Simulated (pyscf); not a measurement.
Thermochemistry of product channels of `[OH][Si]([OH])([OH])[CH]([F])[F]` on the singlet surface, in kcal/mol, from ωB97M-D3(BJ)/def2-TZVP energies (ideal gas, 1 atm, RRHO with modes under 100 cm⁻¹ raised to 100, one conformer, R ln 2 for chiral ones without a mode under 150 cm⁻¹). Structures and frequencies: ωB97X-D3(BJ)/def2-SVP in PySCF.

```tsv
products	ΔE	ΔH(298 K)	ΔG(600 K)	ΔG(1200 K)
`[OH][Si]([OH])=[C]([F])[F]` + `[OH2]`	+101.7	+99.2	+74.9	+51.3
`[OH][Si]1([OH])[O][CH]1[F]` + `[FH]`	+45.4	+43.4	+24.3	+6.0
```

These are energies of the channels, which say nothing of barriers.
